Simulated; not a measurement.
# C3H4NS (charge -1), SMILES C=NC(=C)[S-]: a geometry optimisation

Computed with an electronic-structure code through its Python package.

Notebook, run cell by cell (the value of a cell's last expression is shown):

**Cell 1**
```python
import itertools

import dft as az
from ase.data import atomic_numbers, covalent_radii
import numpy as np
```

**Cell 2**
```python
GEOMETRY = """
C    -1.63700   -0.14240   -0.06820
N    -0.57410   -0.24200   -0.79360
C     0.59290   -0.36440   -0.08200
C     1.44280    0.67120   -0.05980
S     0.83480   -1.91700    0.63930
H    -1.63590   -0.13830    1.03670
H    -2.61760   -0.05350   -0.55890
H     1.20720    1.59030   -0.57830
H     2.38700    0.59600    0.46480
"""
```

**Cell 3**
```python
mol = az.Crystal.molecule()
for line in GEOMETRY.strip().splitlines():
    symbol, *xyz = line.split()
    mol = mol.atom(symbol, [float(v) for v in xyz])
```

**Cell 4**
```python
calc = (
    mol.calculation()
    .basis(gaussian="def2-SVP")
    .functional("r2SCAN")
    .charge(-1)
)
symbols = [site.symbol for site in mol.cartesian_sites]
start = np.array([site.position_ang for site in mol.cartesian_sites], dtype=float)
def progress(event):
    if event["event"] == "relax_step":
        row = event["data"]
        print(f"step {row['step']:3d}  E = {row['lagrangian_ev']:.6f} eV  largest force component {row['allowed_force_max_ev_ang']:.4f} eV/A")
```

**Cell 5**
```python
summary = calc.relax(force_tolerance=0.01).session().plan().execute(on_event=progress).report
end = np.array(summary["positions_ang"])
```
Output:
```text
step   1  E = -15490.448267 eV  largest force component 2.8625 eV/A
step   2  E = -15490.556892 eV  largest force component 1.0766 eV/A
step   3  E = -15490.588936 eV  largest force component 0.3979 eV/A
step   4  E = -15490.596921 eV  largest force component 0.2939 eV/A
step   5  E = -15490.601234 eV  largest force component 0.1177 eV/A
step   6  E = -15490.606269 eV  largest force component 0.1582 eV/A
step   7  E = -15490.610467 eV  largest force component 0.2087 eV/A
step   8  E = -15490.613773 eV  largest force component 0.5376 eV/A
step   9  E = -15490.623303 eV  largest force component 0.3326 eV/A
step  10  E = -15490.633193 eV  largest force component 0.1661 eV/A
step  11  E = -15490.632419 eV  largest force component 0.3349 eV/A
step  12  E = -15490.639253 eV  largest force component 0.1126 eV/A
step  13  E = -15490.632380 eV  largest force component 0.2743 eV/A
step  14  E = -15490.639877 eV  largest force component 0.0723 eV/A
step  15  E = -15490.639596 eV  largest force component 0.0748 eV/A
step  16  E = -15490.640525 eV  largest force component 0.0203 eV/A
step  17  E = -15490.640502 eV  largest force component 0.0358 eV/A
step  18  E = -15490.640573 eV  largest force component 0.0057 eV/A
```

**Cell 6**
```python
for key in ("converged", "free_energy_ev", "reference_energy_ev", "n_frozen", "n_occupied", "n_virtual"):
    print(f"{key:22s} {summary[key]}")
```
Output:
```text
converged              True
free_energy_ev         -15490.640581020816
reference_energy_ev    -15490.640581020816
n_frozen               0
n_occupied             [23, 23]
n_virtual              [71, 71]
```

**Cell 7**
```python
radius = [covalent_radii[atomic_numbers[s]] for s in symbols]
span = lambda where, i, j: np.linalg.norm(where[i] - where[j])
bonded = [(i, j) for i, j in itertools.combinations(range(len(symbols)), 2) if min(span(start, i, j), span(end, i, j)) < 1.2 * (radius[i] + radius[j])]
print("pair        before    after (A)")
for i, j in bonded:
    print(f"{symbols[i]}{i}-{symbols[j]}{j}".ljust(10), f"{span(start, i, j):8.4f} {span(end, i, j):8.4f}")
```
Output:
```text
pair        before    after (A)
C0-N1        1.2907   1.2726
C0-H5        1.1049   1.1114
C0-H6        1.1001   1.1058
N1-C2        1.3723   1.4250
C2-C3        1.3399   1.3719
C2-S4        1.7290   1.7219
C3-H7        1.0812   1.0965
C3-H8        1.0828   1.0937
```

Reading the output:
- Total energies depend on the basis set; only differences at equal settings carry meaning.
- The end point is the stationary point reached from this start; no frequency run checks that it is a minimum, and the basis set is modest.
- Anions want diffuse functions, which this basis lacks.
- Finished in 96 s on 1 thread of Intel(R) Xeon(R) Platinum 8259CL CPU @ 2.50GHz (Skylake/Cascade Lake), with other jobs on the host, peak memory 0.28 GiB.
